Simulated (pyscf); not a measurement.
Four-centre exchange: H₃C–SnH₃ + H₂S -> H₃C–SnH₃ + H₂S

Gas phase, singlet surface, charge 0. Bonds broken: C1–H10, H3–S9. Bonds formed: C1–H3, S9–H10. PySCF, gas phase, ωB97X-D3(BJ)/def2-SVP geometries.

Transition state (Å):

```xyz
11

C     -1.1155    -0.6061     0.4111
Sn     0.6453     0.3823    -0.4922
H     -2.0910    -0.1492     1.0996
H     -1.6507    -1.0749    -0.4240
H     -0.6962    -1.2995     1.1515
H      1.4949     1.1381     0.7667
H      1.5307    -0.8928    -1.1951
H      0.0543     1.4671    -1.6570
S     -2.6717     1.5995     1.7399
H     -1.3585     0.5508     0.7274
H     -3.4160     1.7775     0.6278
```

One imaginary mode, 1815i cm⁻¹; descent along it reached the two sides named.

| bond | change | reactant side (Å) | saddle | product side |
|---|---|---|---|---|
| C1–H10 | breaks | 1.099 | 1.224 | 3.5 |
| H3–S9 | breaks | 1.347 | 1.951 | 3.1 |
| C1–H3 | forms | 3.5 | 1.278 | 1.098 |
| S9–H10 | forms | 3.0 | 1.962 | 1.350 |

Electronic energies relative to the separated reactants (eV):

| level | barrier | reaction energy | reverse barrier |
|---|---|---|---|
| ωB97X-D3(BJ)/def2-TZVP | 3.00 | 0.00 | 3.00 |
| PBE/def2-TZVP | 2.53 | 0.00 | 2.53 |
| r²SCAN/def2-TZVP | 2.67 | 0.00 | 2.67 |
| B3LYP-D3(BJ)/def2-TZVP | 2.82 | 0.00 | 2.82 |
| PBE0-D3(BJ)/def2-TZVP | 2.69 | 0.00 | 2.69 |
| M06-2X/def2-TZVP | 2.90 | 0.00 | 2.90 |
| ωB97M-D3(BJ)/def2-TZVP | 2.96 | 0.00 | 2.96 |
| HF/def2-TZVP | 3.84 | 0.00 | 3.84 |

With ωB97M-D3(BJ)/def2-TZVP energies and thermal terms (ideal gas, 1 atm, RRHO with modes under 100 cm⁻¹ raised to 100, one conformer, R ln 2 for chiral ones without a mode under 150 cm⁻¹), in eV:

```
T (K)   ΔH‡   ΔG‡    ΔH    ΔG
-----  ----  ----  ----  ----
298    2.85  3.26  0.00  0.00
600    2.88  3.67  0.00  0.00
900    2.92  4.05  0.00  0.00
1200   2.96  4.42  0.00  0.00
```

The same reactants have a lower exit, to H₃C–SnH₂–SH + H₂ (barrier +1.75 eV at ωB97M-D3(BJ)/def2-TZVP, against +2.96 eV here). One saddle was located; it need not be the lowest between these sides. Elements past Kr carry the def2 core potentials, without spin-orbit coupling.
